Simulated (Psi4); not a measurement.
# BH2O (SMILES B[O]): U-wB97M-V/def2-SVP (density fitting with cc-pvtz-jkfit, sweep point 4)

What is the vertical ionisation energy of BH2O at U-wB97M-V/def2-SVP (density fitting with cc-pvtz-jkfit, sweep point 4)? 

The calculation is run with Psi4 1.11.

2 further runs of the same task are left out: 2 set aside as unsound or not needed.

### Step 1. The molecule

The species is BH2O (4 atoms), meant as a doublet with charge 0. SMILES: `B[O]`. The coordinates come from a PBE0-D4/def2-TZVP relaxation.

Bond lengths: B1–O2 1.281 Å, B1–H3 1.211 Å, B1–H4 1.211 Å. Angles: O2–B1–H3 119.9°, O2–B1–H4 119.9°, H3–B1–H4 120.2°.

### Step 2. A single-point energy at U-wB97M-V/def2-SVP (density fitting with cc-pvtz-jkfit, sweep point 4)

File bh2o.inp:

```
memory 1.6 GB

molecule mol {
  0 2
  B     -0.001100    -0.010300    -0.015100
  O      1.025300    -0.340800     0.676900
  H     -1.052600    -0.587700     0.151600
  H      0.083900     0.878500    -0.833600
  symmetry c1
}

set {
  reference            uks
  puream               true
  scf_type             df
  dft_radial_points    99
  dft_spherical_points 590
  df_basis_scf         cc-pvtz-jkfit
  maxiter              150
}

e_tot, wfn = energy("wb97m-v/def2-SVP", return_wfn=True)
```

Launch:

```
$ psi4 -n 1 bh2o.inp bh2o.out
```

bh2o.out:

```text
Psi4 1.11 release

   => Loading Basis Set <=

    Name: DEF2-SVP
    Role: ORBITAL
    Keyword: BASIS

         ---------------------------------------------------------
                                   SCF
                              UKS Reference
                        1 Threads,   1525 MiB Core
         ---------------------------------------------------------

  ==> Geometry <==

    Molecular point group: c1
    Full point group: C1

    Geometry (in Angstrom), charge = 0, multiplicity = 2:

       Center              X                  Y                   Z               Mass
    ------------   -----------------  -----------------  -----------------  -----------------
         B           -0.532156672254     0.171347513245    -0.358774196609    11.009305360000
         O            0.494243327746    -0.159152486755     0.333225803391    15.994914619570
         H           -1.583656672254    -0.406052486755    -0.192074196609     1.007825032230
         H           -0.447156672254     1.060147513245    -1.177274196609     1.007825032230

  Running in c1 symmetry.

  Rotational constants: A =      7.58240  B =      1.18840  C =      1.02738 [cm^-1]
  Rotational constants: A = 227314.51332  B =  35627.23288  C =  30799.92896 [MHz]
  Nuclear repulsion =   25.066185915136671

  Charge       = 0
  Multiplicity = 2
  Electrons    = 15
  Nalpha       = 8
  Nbeta        = 7

  ==> Algorithm <==

  SCF Algorithm Type is DF.
  DIIS enabled.
  MOM disabled.
  Fractional occupation disabled.
  Guess Type is SAD.
  Energy threshold   = 1.00e-06
  Density threshold  = 1.00e-06
  Integral threshold = 1.00e-12

  ==> Primary Basis <==

  Basis Set: DEF2-SVP
    Blend: DEF2-SVP
    Number of shells: 18
    Number of basis functions: 38
    Number of Cartesian functions: 40
    Spherical Harmonics?: true
    Max angular momentum: 2

  ==> DFT Potential <==

   => LibXC <=

    Version 7.1.2

   => Composite Functional: WB97M-V <=

    wB97M-V Hyb-GGA Exchange-Correlation Functional

    Deriv               =              1
    GGA                 =           TRUE
    Meta                =           TRUE

    Exchange Hybrid     =           TRUE
    MP2 Hybrid          =          FALSE

   => Exchange-Correlation Functionals <=

    1.0000   wB97M-V exchange-correlation functional

   => Exact (HF) Exchange <=

    0.8500            HF,LR [omega = 0.3000]
    0.1500               HF

   => LibXC Density Thresholds  <==

    XC_HYB_MGGA_XC_WB97M_V:  1.00E-13

   => VV10 Non-Local Parameters <=

    VV10 B              =     6.0000E+00
    VV10 C              =     1.0000E-02

   => Molecular Quadrature <=

    Radial Scheme          =       TREUTLER
    Pruning Scheme         =           NONE
    Nuclear Scheme         =       TREUTLER

    Blocking Scheme        =         OCTREE
    BS radius alpha        =              1
    Pruning alpha          =              1
    Radial Points          =             99
    Spherical Points       =            590
    Total Points           =         224877
    Total Blocks           =           1678
    Max Points             =            256
    Max Functions          =             38
    Weights Tolerance      =       1.00E-15

   => Loading Basis Set <=

    Name: CC-PVTZ-JKFIT
    Role: JKFIT
    Keyword: DF_BASIS_SCF

  ==> Integral Setup <==

  DFHelper Memory: AOs need 0.008 GiB; user supplied 0.538 GiB.
  SCF_SUBTYPE=INCORE selected. In-core MEM_DF algorithm will be used.
  Using in-core AOs.

  ==> MemDFJK: Density-Fitted J/K Matrices <==

    J tasked:                   Yes
    K tasked:                   Yes
    wK tasked:                  Yes
    Omega:                3.000E-01
    Memory [MiB]:               550
    Algorithm:                 Core
    Schwarz Cutoff:           1E-12
    Mask sparsity (%):       0.0000
    Fitting Condition:        1E-10

   => Auxiliary Basis Set <=

  Basis Set: CC-PVTZ-JKFIT
    Blend: CC-PVTZ-JKFIT
    Number of shells: 70
    Number of basis functions: 218
    Number of Cartesian functions: 262
    Spherical Harmonics?: true
    Max angular momentum: 4

  Cached 100.0% of DFT collocation blocks in 0.580 [GiB].

  Minimum eigenvalue in the overlap matrix is 2.2324535451E-02.
  Reciprocal condition number of the overlap matrix is 5.4704118264E-03.
    Using symmetric orthogonalization.

  ==> Pre-Iterations <==

  SCF Guess: Superposition of Atomic Densities via on-the-fly atomic UHF (no occupation information).

   -------------------------
    Irrep   Nso     Nmo
   -------------------------
     A         38      38
   -------------------------
    Total      38      38
   -------------------------

  ==> Iterations <==

                           Total Energy        Delta E     RMS |[F,P]|

   @DF-UKS iter SAD:  -100.31193518669139   -1.00312e+02   0.00000e+00
   @DF-UKS iter   1:  -101.00108923917782   -6.89154e-01   1.27343e-02 ADIIS/DIIS
   @DF-UKS iter   2:  -100.88835646819511    1.12733e-01   1.97199e-02 ADIIS/DIIS
   @DF-UKS iter   3:  -101.11318585364126   -2.24829e-01   1.40890e-03 ADIIS/DIIS
   @DF-UKS iter   4:  -101.11638061036197   -3.19476e-03   7.52757e-04 ADIIS/DIIS
   @DF-UKS iter   5:  -101.11785871648370   -1.47811e-03   2.88387e-04 ADIIS/DIIS
   @DF-UKS iter   6:  -101.11835518093078   -4.96464e-04   7.97626e-05 DIIS
   @DF-UKS iter   7:  -101.11839075690729   -3.55760e-05   2.66363e-05 DIIS
   @DF-UKS iter   8:  -101.11839260292609   -1.84602e-06   4.20773e-06 DIIS
   @DF-UKS iter   9:  -101.11839263778872   -3.48626e-08   7.81957e-07 DIIS
  Energy and wave function converged.

  ==> Post-Iterations <==

   Electrons on quadrature grid:
      Nalpha   =    8.0000000026 ; deviation = 2.560e-09
      Nbeta    =    6.9999999943 ; deviation = -5.663e-09
      Ntotal   =   14.9999999969 ; deviation = -3.102e-09

   @Spin Contamination Metric:   7.598836217E-03
   @S^2 Expected:                7.500000000E-01
   @S^2 Observed:                7.575988362E-01
   @S   Expected:                5.000000000E-01
   @S   Observed:                5.000000000E-01

    Orbital Energies [Eh]
    ---------------------

    Alpha Occupied:

       1A    -19.408770     2A     -6.939954     3A     -1.141174
       4A     -0.621989     5A     -0.573590     6A     -0.535507
       7A     -0.501024     8A     -0.416675

    Alpha Virtual:

       9A      0.067608    10A      0.184415    11A      0.205063
      12A      0.268916    13A      0.280749    14A      0.318709
      15A      0.387587    16A      0.660783    17A      0.694661
      18A      0.697580    19A      0.957511    20A      0.982357
      21A      1.070784    22A      1.175678    23A      1.197042
      24A      1.252864    25A      1.355910    26A      1.371809
      27A      1.590230    28A      1.750515    29A      1.754806
      30A      1.856536    31A      2.194216    32A      2.442797
      33A      2.489564    34A      2.714213    35A      2.839442
      36A      3.062226    37A      3.284604    38A      3.463096

    Beta Occupied:

       1A    -19.388005     2A     -6.941589     3A     -1.091688
       4A     -0.597885     5A     -0.511520     6A     -0.493849
       7A     -0.474884

    Beta Virtual:

       8A     -0.081487     9A      0.074342    10A      0.190131
      11A      0.213775    12A      0.271678    13A      0.306802
      14A      0.322659    15A      0.386671    16A      0.672845
      17A      0.715421    18A      0.720997    19A      0.968760
      20A      0.989839    21A      1.089124    22A      1.200218
      23A      1.238081    24A      1.273141    25A      1.369353
      26A      1.400951    27A      1.608610    28A      1.775830
      29A      1.783685    30A      1.879634    31A      2.218668
      32A      2.487481    33A      2.525804    34A      2.778434
      35A      2.897811    36A      3.081200    37A      3.336014
      38A      3.493231

    Final Occupation by Irrep:
              A
    DOCC [     7 ]
    SOCC [     1 ]
    NA   [     8 ]
    NB   [     7 ]

  @DF-UKS Final Energy:  -101.11839263778872

   => Energetics <=

    Nuclear Repulsion Energy =             25.0661859151366713
    One-Electron Energy =                -186.8602373496144651
    Two-Electron Energy =                  70.0309746608580923
    DFT Exchange-Correlation Energy =      -9.4180468052541215
    Empirical Dispersion Energy =           0.0000000000000000
    VV10 Nonlocal Energy =                  0.0627309410851158
    Total Energy =                       -101.1183926377887161

  UHF NO Occupations:
  HONO-2 :    6  A 1.9988264
  HONO-1 :    7  A 1.9981133
  HONO-0 :    8  A 1.0000000
  LUNO+0 :    9  A 0.0018867
  LUNO+1 :   10  A 0.0011736
  LUNO+2 :   11  A 0.0003861
  LUNO+3 :   12  A 0.0002475

Computation Completed

Properties will be evaluated at   0.000000,   0.000000,   0.000000 [a0]

Properties computed using the SCF density matrix

 Multipole Moments:

 ------------------------------------------------------------------------------------
     Multipole            Electronic (a.u.)      Nuclear  (a.u.)        Total (a.u.)
 ------------------------------------------------------------------------------------

 L = 1.  Multiply by 2.5417464519 to convert [e a0] to [Debye]
 Dipole X            :          0.9884217           -1.3939566           -0.4055349
 Dipole Y            :         -0.3184632            0.4490229            0.1305597
 Dipole Z            :          0.6665841           -0.9399742           -0.2733902
 Magnitude           :                                                    0.5062081

 ------------------------------------------------------------------------------------

	total time  =         17 seconds =       0.28 minutes

    Psi4 run time: 0:00:17.45
```

Wall time 18 s (1 thread of AMD EPYC 9R45 (Zen 5), shared host); peak memory 0.82 GiB.

### Step 3. The singlet cation, same level

File job.inp:

```
memory 1600 mb

molecule system {
  1 1
  B     -0.001100    -0.010300    -0.015100
  O      1.025300    -0.340800     0.676900
  H     -1.052600    -0.587700     0.151600
  H      0.083900     0.878500    -0.833600
  symmetry c1
}

set basis def2-SVP
set puream true
set scf_type df
set dft_radial_points 99
set dft_spherical_points 590
set df_basis_scf cc-pvtz-jkfit

energy('wb97m-v')
print_variables()
```

Launch:

```
$ psi4 -n 1 job.inp job.out
```

job.out:

```text
Psi4 1.11 release

   => Loading Basis Set <=

    Name: DEF2-SVP
    Role: ORBITAL
    Keyword: BASIS

         ---------------------------------------------------------
                                   SCF
                              RKS Reference
                        1 Threads,   1525 MiB Core
         ---------------------------------------------------------

  ==> Geometry <==

    Molecular point group: c1
    Full point group: C1

    Geometry (in Angstrom), charge = 1, multiplicity = 1:

       Center              X                  Y                   Z               Mass
    ------------   -----------------  -----------------  -----------------  -----------------
         B           -0.532156672254     0.171347513245    -0.358774196609    11.009305360000
         O            0.494243327746    -0.159152486755     0.333225803391    15.994914619570
         H           -1.583656672254    -0.406052486755    -0.192074196609     1.007825032230
         H           -0.447156672254     1.060147513245    -1.177274196609     1.007825032230

  Running in c1 symmetry.

  Rotational constants: A =      7.58240  B =      1.18840  C =      1.02738 [cm^-1]
  Rotational constants: A = 227314.51332  B =  35627.23288  C =  30799.92896 [MHz]
  Nuclear repulsion =   25.066185915136671

  Charge       = 1
  Multiplicity = 1
  Electrons    = 14
  Nalpha       = 7
  Nbeta        = 7

  ==> Algorithm <==

  SCF Algorithm Type is DF.
  DIIS enabled.
  MOM disabled.
  Fractional occupation disabled.
  Guess Type is SAD.
  Energy threshold   = 1.00e-06
  Density threshold  = 1.00e-06
  Integral threshold = 1.00e-12

  ==> Primary Basis <==

  Basis Set: DEF2-SVP
    Blend: DEF2-SVP
    Number of shells: 18
    Number of basis functions: 38
    Number of Cartesian functions: 40
    Spherical Harmonics?: true
    Max angular momentum: 2

  ==> DFT Potential <==

   => LibXC <=

    Version 7.1.2

   => Composite Functional: WB97M-V <=

    wB97M-V Hyb-GGA Exchange-Correlation Functional

    Deriv               =              1
    GGA                 =           TRUE
    Meta                =           TRUE

    Exchange Hybrid     =           TRUE
    MP2 Hybrid          =          FALSE

   => Exchange-Correlation Functionals <=

    1.0000   wB97M-V exchange-correlation functional

   => Exact (HF) Exchange <=

    0.8500            HF,LR [omega = 0.3000]
    0.1500               HF

   => LibXC Density Thresholds  <==

    XC_HYB_MGGA_XC_WB97M_V:  1.00E-13

   => VV10 Non-Local Parameters <=

    VV10 B              =     6.0000E+00
    VV10 C              =     1.0000E-02

   => Molecular Quadrature <=

    Radial Scheme          =       TREUTLER
    Pruning Scheme         =           NONE
    Nuclear Scheme         =       TREUTLER

    Blocking Scheme        =         OCTREE
    BS radius alpha        =              1
    Pruning alpha          =              1
    Radial Points          =             99
    Spherical Points       =            590
    Total Points           =         224877
    Total Blocks           =           1678
    Max Points             =            256
    Max Functions          =             38
    Weights Tolerance      =       1.00E-15

   => Loading Basis Set <=

    Name: CC-PVTZ-JKFIT
    Role: JKFIT
    Keyword: DF_BASIS_SCF

  ==> Integral Setup <==

  DFHelper Memory: AOs need 0.008 GiB; user supplied 0.538 GiB.
  SCF_SUBTYPE=INCORE selected. In-core MEM_DF algorithm will be used.
  Using in-core AOs.

  ==> MemDFJK: Density-Fitted J/K Matrices <==

    J tasked:                   Yes
    K tasked:                   Yes
    wK tasked:                  Yes
    Omega:                3.000E-01
    Memory [MiB]:               550
    Algorithm:                 Core
    Schwarz Cutoff:           1E-12
    Mask sparsity (%):       0.0000
    Fitting Condition:        1E-10

   => Auxiliary Basis Set <=

  Basis Set: CC-PVTZ-JKFIT
    Blend: CC-PVTZ-JKFIT
    Number of shells: 70
    Number of basis functions: 218
    Number of Cartesian functions: 262
    Spherical Harmonics?: true
    Max angular momentum: 4

  Cached 100.0% of DFT collocation blocks in 0.580 [GiB].

  Minimum eigenvalue in the overlap matrix is 2.2324535451E-02.
  Reciprocal condition number of the overlap matrix is 5.4704118264E-03.
    Using symmetric orthogonalization.

  ==> Pre-Iterations <==

  SCF Guess: Superposition of Atomic Densities via on-the-fly atomic UHF (no occupation information).

   -------------------------
    Irrep   Nso     Nmo
   -------------------------
     A         38      38
   -------------------------
    Total      38      38
   -------------------------

  ==> Iterations <==

                           Total Energy        Delta E     RMS |[F,P]|

   @DF-RKS iter SAD:  -100.31193518669139   -1.00312e+02   0.00000e+00
   @DF-RKS iter   1:  -100.60036132641177   -2.88426e-01   8.88173e-03 DIIS/ADIIS
   @DF-RKS iter   2:  -100.47558102168136    1.24780e-01   1.76691e-02 DIIS/ADIIS
   @DF-RKS iter   3:  -100.66857209840650   -1.92991e-01   1.63239e-03 DIIS/ADIIS
   @DF-RKS iter   4:  -100.67075848630779   -2.18639e-03   2.82052e-04 DIIS/ADIIS
   @DF-RKS iter   5:  -100.67093142395954   -1.72938e-04   9.51398e-05 DIIS
   @DF-RKS iter   6:  -100.67095648558343   -2.50616e-05   1.32576e-05 DIIS
   @DF-RKS iter   7:  -100.67095688149418   -3.95911e-07   2.12713e-06 DIIS
   @DF-RKS iter   8:  -100.67095688809940   -6.60522e-09   7.92395e-07 DIIS
  Energy and wave function converged.

  ==> Post-Iterations <==

   Electrons on quadrature grid:
      Ntotal   =   13.9999999978 ; deviation = -2.210e-09

    Orbital Energies [Eh]
    ---------------------

    Doubly Occupied:

       1A    -19.793400     2A     -7.293521     3A     -1.472770
       4A     -0.946464     5A     -0.865543     6A     -0.860957
       7A     -0.829968

    Virtual:

       8A     -0.470265     9A     -0.231996    10A     -0.073932
      11A     -0.054675    12A      0.006643    13A      0.021603
      14A      0.057120    15A      0.108793    16A      0.331859
      17A      0.391745    18A      0.398031    19A      0.644389
      20A      0.672052    21A      0.760090    22A      0.878513
      23A      0.898890    24A      0.947798    25A      1.031961
      26A      1.038909    27A      1.252781    28A      1.421619
      29A      1.423083    30A      1.529046    31A      1.858982
      32A      2.114969    33A      2.153624    34A      2.392952
      35A      2.512793    36A      2.729725    37A      2.953563
      38A      3.132586

    Final Occupation by Irrep:
              A
    DOCC [     7 ]
    NA   [     7 ]
    NB   [     7 ]

  @DF-RKS Final Energy:  -100.67095688809940

   => Energetics <=

    Nuclear Repulsion Energy =             25.0661859151366713
    One-Electron Energy =                -181.5972877447618998
    Two-Electron Energy =                  64.9998404153186016
    DFT Exchange-Correlation Energy =      -9.1989957656031827
    Empirical Dispersion Energy =           0.0000000000000000
    VV10 Nonlocal Energy =                  0.0593002918104247
    Total Energy =                       -100.6709568880993970

Computation Completed

Properties will be evaluated at   0.000000,   0.000000,   0.000000 [a0]

Properties computed using the SCF density matrix

 Multipole Moments:

 ------------------------------------------------------------------------------------
     Multipole            Electronic (a.u.)      Nuclear  (a.u.)        Total (a.u.)
 ------------------------------------------------------------------------------------

 L = 1.  Multiply by 2.5417464519 to convert [e a0] to [Debye]
 Dipole X            :          0.1021424           -1.3939566           -1.2918143
 Dipole Y            :         -0.0328801            0.4490229            0.4161428
 Dipole Z            :          0.0688589           -0.9399742           -0.8711153
 Magnitude           :                                                    1.6126999

 ------------------------------------------------------------------------------------

	total time  =         16 seconds =       0.27 minutes

  Variable Map:
  ----------------------------------------------------------------------------
  "CURRENT ENERGY"              =>    -100.670956888099
  "CURRENT REFERENCE ENERGY"    =>    -100.670956888099
  "DD SOLVATION ENERGY"         =>       0.000000000000
  "DFT FUNCTIONAL TOTAL ENERGY" =>    -100.670956888099
  "DFT TOTAL ENERGY"            =>    -100.670956888099
  "DFT VV10 ENERGY"             =>       0.059300291810
  "DFT XC ENERGY"               =>      -9.198995765603
  "GRID ELECTRONS ALPHA"        =>       6.999999998895
  "GRID ELECTRONS BETA"         =>       6.999999998895
  "GRID ELECTRONS TOTAL"        =>      13.999999997790
  "NUCLEAR REPULSION ENERGY"    =>      25.066185915137
  "ONE-ELECTRON ENERGY"         =>    -181.597287744762
  "PCM POLARIZATION ENERGY"     =>       0.000000000000
  "PE ENERGY"                   =>       0.000000000000
  "SCF ITERATION ENERGY"        =>    -100.670956888099
  "SCF ITERATIONS"              =>       8.000000000000
  "SCF TOTAL ENERGY"            =>    -100.670956888099
  "TWO-ELECTRON ENERGY"         =>      64.999840415319
  "XC GRID RADIAL POINTS"       =>      99.000000000000
  "XC GRID SPHERICAL POINTS"    =>     590.000000000000
  "XC GRID TOTAL POINTS"        =>  224877.000000000000

  Array Variable Map:
  ----------------------------------------------------------------------------
  "CURRENT DIPOLE"              =>      -1.291814255226 ... -0.871115336517 1 by 3
  "SCF DIPOLE"                  =>      -1.291814255226 ... -0.871115336517 1 by 3
  "SCF TOTAL ENERGIES"          =>    -100.311935186691 ... -100.670956888099 1 by 9

    Psi4 run time: 0:00:15.20
```

Run time: 16 s. Hardware: 1 thread of AMD EPYC 9R45 (Zen 5), shared host; peak memory 0.82 GiB.

### Step 4. Results

Level: U-wB97M-V/def2-SVP (density fitting with cc-pvtz-jkfit, sweep point 4).

| quantity | value |
| --- | --- |
| doublet BH2O: total energy | -101.11839 Eh |
| doublet BH2O: dipole moment | 1.29 D |
| doublet BH2O: HOMO energy (highest over α and β) | -11.34 eV |
| doublet BH2O: LUMO energy (lowest over α and β) | -2.22 eV |
| doublet BH2O: ⟨S²⟩ | 0.758 |
| singlet cation: total energy | -100.67096 Eh |
| singlet cation: HOMO energy | -22.58 eV |
| singlet cation: LUMO energy | -12.80 eV |
| singlet cation: HOMO–LUMO gap | 9.79 eV |
| vertical ionisation energy (to the singlet cation) | 12.175 eV |

In words: Removing an electron at fixed nuclei costs 12.18 eV (1175 kJ/mol). Only the singlet of the ionised species was computed; a triplet could lie lower.
